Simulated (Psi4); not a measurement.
# B2NH5 (SMILES BNB) at HF/3-21G

What is the vertical singlet–triplet gap of B2NH5 at HF/3-21G? 

The results are computed with Psi4 1.11.

2 further runs of the same task are left out: 2 set aside as unsound or not needed.

### 1 The structure to begin with

B2NH5: 8 atoms, total charge 0, spin state singlet. SMILES: `BNB`. The coordinates come from a PBE0-D4/def2-TZVP relaxation.

Bond lengths: B1–N2 1.417 Å, N2–B3 1.417 Å, B1–H4 1.194 Å, B1–H5 1.197 Å, N2–H6 1.011 Å, B3–H7 1.197 Å, B3–H8 1.194 Å. Angles: B1–N2–B3 125.8°, B1–N2–H6 117.1°, B3–N2–H6 117.1°, N2–B1–H4 118.5°, N2–B1–H5 119.5°, N2–B3–H7 119.4°, N2–B3–H8 118.5°, H4–B1–H5 122.0°, H7–B3–H8 122.0°.

### 2 Energy and gradient at HF/3-21G

input.json

```json
{
 "schema_name": "qcschema_input",
 "schema_version": 1,
 "molecule": {
  "schema_name": "qcschema_molecule",
  "schema_version": 2,
  "symbols": ["B", "N", "B", "H", "H", "H", "H", "H"],
  "geometry": [-1.56507118, 1.23758164, -1.31014712, 0.49132879, 0.71374956, 0.32276522, 1.3137376, -1.72135153, 1.07279752, -2.73896905, -0.49397441, -2.15447675, -2.07454134, 3.38487743, -1.8029877, 1.45697884, 2.2100347, 1.01383807, 3.08327714, -1.91656024, 2.46722643, 0.20730296, -3.52263847, 0.28515967],
  "molecular_charge": 0,
  "molecular_multiplicity": 1,
  "fix_symmetry": "c1",
  "fix_com": true,
  "fix_orientation": true
 },
 "driver": "gradient",
 "model": {
  "method": "scf",
  "basis": "3-21G"
 },
 "keywords": {
  "reference": "rhf",
  "puream": true,
  "e_convergence": 1e-09,
  "d_convergence": 1e-08,
  "scf_type": "pk",
  "scf_properties": ["LOWDIN_CHARGES", "WIBERG_LOWDIN_INDICES", "MAYER_INDICES"]
 }
}
```

Run with:

```sh
psi4 --qcschema input.json -n 1 --memory 1600MB
```

stdout:

```text
[...]
  Running in c1 symmetry.
[...]
  Nuclear repulsion =   58.239730890827751
[...]
  Multiplicity = 1
[...]
  Nalpha       = 11
  Nbeta        = 11
[...]
    Number of basis functions: 37
[...]
   @RHF iter   1:  -106.15477476718041   -1.05507e+00   7.28534e-03 DIIS/ADIIS
[...]
   @RHF iter  10:  -106.19069796551386   -6.39488e-13   2.20984e-09 DIIS
[...]
    Orbital Energies [Eh]
    ---------------------
    Doubly Occupied:
       1A    -15.493605     2A     -7.570701     3A     -7.570378
       4A     -1.174205     5A     -0.742005     6A     -0.721981
       7A     -0.598032     8A     -0.544967     9A     -0.475564
      10A     -0.467533    11A     -0.466420
[...]
  @RHF Final Energy:  -106.19069796551386
   => Energetics <=
    Nuclear Repulsion Energy =             58.2397308908277509
    One-Electron Energy =                -257.2100766202314617
    Two-Electron Energy =                  92.7796477638898409
    Total Energy =                       -106.1906979655138628
[...]
 Multipole Moments:
 ------------------------------------------------------------------------------------
     Multipole            Electronic (a.u.)      Nuclear  (a.u.)        Total (a.u.)
 ------------------------------------------------------------------------------------
 L = 1.  Multiply by 2.5417464519 to convert [e a0] to [Debye]
 Dipole X            :         -1.8554067            2.1166822            0.2612755
 Dipole Y            :         -1.8339194            2.2391365            0.4052171
 Dipole Z            :         -0.6943044            0.8813683            0.1870638
 Magnitude           :                                                    0.5171640
[...]
  -Total Gradient:
     Atom            X                  Y                   Z
    ------   -----------------  -----------------  -----------------
       1        0.013281514676    -0.003342019133     0.010598744578
       2       -0.009735457824    -0.015221797510    -0.006973101729
       3       -0.005324477322     0.015810307160    -0.004886329365
       4       -0.000599646498    -0.004038038842    -0.000312056306
       5        0.000286112887     0.003833872675     0.000038504976
       6        0.002175912331     0.003392177070     0.001559379133
       7        0.002934741923     0.001131890434     0.002259577304
       8       -0.003018700174    -0.001566391853    -0.002284718592
[...]
```

The result, in JSON:

```text
{
 "driver": "gradient",
 "model": {
  "method": "scf",
  "basis": "3-21G"
 },
 "success": true,
 "return_result": [0.013281514675553635, -0.0033420191327962964, 0.010598744578408537, -0.009735457823725056, -0.015221797510143423, -0.006973101728939175, -0.005324477321564335, 0.015810307159919483, -0.004886329364877748, -0.0005996464983873961, -0.004038038842386127, -0.00031205630583877597, 0.00028611288740795077, 0.0038338726745079654, 3.850497605201175e-05, 0.0021759123312820594, 0.0033921770700861553, 0.0015593791328464002, 0.002934741923179912, 0.0011318904338122812, 0.0022595773044996326, -0.003018700173655145, -0.0015663918529653653, -0.0022847185921413965],
 "properties": {
  "calcinfo_nbasis": 37,
  "calcinfo_nmo": 37,
  "calcinfo_nalpha": 11,
  "calcinfo_nbeta": 11,
  "calcinfo_natom": 8,
  "nuclear_repulsion_energy": 58.23973089082775,
  "return_energy": -106.19069796551386,
  "return_gradient": [0.013281514675553635, -0.0033420191327962964, 0.010598744578408537, -0.009735457823725056, -0.015221797510143423, -0.006973101728939175, -0.005324477321564335, 0.015810307159919483, -0.004886329364877748, -0.0005996464983873961, -0.004038038842386127, -0.00031205630583877597, 0.00028611288740795077, 0.0038338726745079654, 3.850497605201175e-05, 0.0021759123312820594, 0.0033921770700861553, 0.0015593791328464002, 0.002934741923179912, 0.0011318904338122812, 0.0022595773044996326, -0.003018700173655145, -0.0015663918529653653, -0.0022847185921413965],
  "scf_one_electron_energy": -257.21007662023146,
  "scf_two_electron_energy": 92.77964776388984,
  "scf_dipole_moment": [0.2612754841906977, 0.40521706596543394, 0.1870638429971937],
  "scf_total_energy": -106.19069796551386,
  "scf_total_gradient": [0.013281514675553635, -0.0033420191327962964, 0.010598744578408537, -0.009735457823725056, -0.015221797510143423, -0.006973101728939175, -0.005324477321564335, 0.015810307159919483, -0.004886329364877748, -0.0005996464983873961, -0.004038038842386127, -0.00031205630583877597, 0.00028611288740795077, 0.0038338726745079654, 3.850497605201175e-05, 0.0021759123312820594, 0.0033921770700861553, 0.0015593791328464002, 0.002934741923179912, 0.0011318904338122812, 0.0022595773044996326, -0.003018700173655145, -0.0015663918529653653, -0.0022847185921413965],
  "scf_iterations": 10
 }
}
```

Wall time 1.2 s (1 thread of Intel Xeon 6975P-C (Granite Rapids), shared host); peak memory 0.18 GiB.

### 3 The triplet: the energy at UHF/3-21G

b2h5n.xyz

```xyz
8
B2H5N
B     -0.828200     0.654900    -0.693300
N      0.260000     0.377700     0.170800
B      0.695200    -0.910900     0.567700
H     -1.449400    -0.261400    -1.140100
H     -1.097800     1.791200    -0.954100
H      0.771000     1.169500     0.536500
H      1.631600    -1.014200     1.305600
H      0.109700    -1.864100     0.150900
```

run.py

```python
import psi4

psi4.set_memory('1600 MB')
psi4.set_num_threads(1)
psi4.set_output_file('b2h5n.out', False)

with open('b2h5n.xyz') as f:
    atoms = ''.join(f.readlines()[2:])
molecule = psi4.geometry('0 3\n' + atoms + 'symmetry c1\nno_reorient\nno_com')

psi4.set_options({
    'basis': '3-21G',
    'reference': 'uhf',
    'puream': True,
    'e_convergence': 1e-09,
    'd_convergence': 1e-08,
    'scf_type': 'pk',
    'maxiter': 100,
})

E, wfn = psi4.energy('hf', molecule=molecule, return_wfn=True)
print(f'hf energy: {E:.10f} Eh')
```

Run with:

```sh
python run.py
```

b2h5n.out:

```text
[...]
  Running in c1 symmetry.
[...]
  Nuclear repulsion =   58.239730875990219
[...]
  Multiplicity = 3
[...]
  Nalpha       = 12
  Nbeta        = 10
[...]
    Number of basis functions: 37
[...]
   @UHF iter   1:  -105.85622236875099   -7.56521e-01   7.83938e-03 ADIIS/DIIS
[...]
   @UHF iter  19:  -105.91278075606628   -1.74794e-12   7.03202e-09 DIIS
[...]
   @S^2 Observed:                2.115214128E+00
[...]
    Orbital Energies [Eh]
    ---------------------
    Alpha Occupied:
       1A    -15.519360     2A     -7.562818     3A     -7.562468
       4A     -1.173017     5A     -0.787171     6A     -0.752567
       7A     -0.645790     8A     -0.578034     9A     -0.525901
      10A     -0.524349    11A     -0.460673    12A     -0.200315
    Alpha Virtual:
      13A      0.150113    14A      0.255852    15A      0.299123
      16A      0.323706    17A      0.333811    18A      0.383229
      19A      0.407318    20A      0.412999    21A      0.607481
      22A      0.609707    23A      0.625408    24A      0.675585
      25A      0.705252    26A      0.782179    27A      0.929642
[...]
  @UHF Final Energy:  -105.91278075606628
   => Energetics <=
    Nuclear Repulsion Energy =             58.2397308759902188
    One-Electron Energy =                -256.7992554330537587
    Two-Electron Energy =                  92.6467438009972426
    Total Energy =                       -105.9127807560662831
  UHF NO Occupations:
  HONO-2 :   10  A 1.9485899
  HONO-1 :   11  A 1.0000000
[...]
 Multipole Moments:
 ------------------------------------------------------------------------------------
     Multipole            Electronic (a.u.)      Nuclear  (a.u.)        Total (a.u.)
 ------------------------------------------------------------------------------------
 L = 1.  Multiply by 2.5417464519 to convert [e a0] to [Debye]
 Dipole X            :         -1.8160342            2.1166822            0.3006480
 Dipole Y            :         -1.7740583            2.2391365            0.4650782
 Dipole Z            :         -0.6662080            0.8813683            0.2151603
 Magnitude           :                                                    0.5941219
[...]
```

Standard output:

```text
hf energy: -105.9127807561 Eh
```

It took 1.2 s on 1 thread of Intel Xeon 6975P-C (Granite Rapids), shared host; peak memory 0.18 GiB.

### 4 Results

At HF/3-21G:

```
                                        quantity          value
                           singlet: total energy  -106.19070 Eh
                          singlet: dipole moment         1.31 D
                            singlet: HOMO energy      -12.69 eV
                            singlet: LUMO energy        2.76 eV
                          singlet: HOMO–LUMO gap       15.45 eV
               singlet: largest force on an atom     0.996 eV/Å
                           triplet: total energy  -105.91278 Eh
                          triplet: dipole moment         1.51 D
     triplet: HOMO energy (highest over α and β)       -5.45 eV
      triplet: LUMO energy (lowest over α and β)       -4.96 eV
                                   triplet: ⟨S²⟩          2.115
vertical energy of the triplet above the singlet       7.563 eV
```

In words: At this shape the triplet lies 7.56 eV (174 kcal/mol) above the singlet. The largest force (singlet) is 1.00 eV/Å: the shape isn't a stationary point for this species at this level. ⟨S²⟩ (triplet) is 2.12 where a pure triplet has 2.00: the reference is spin-contaminated.
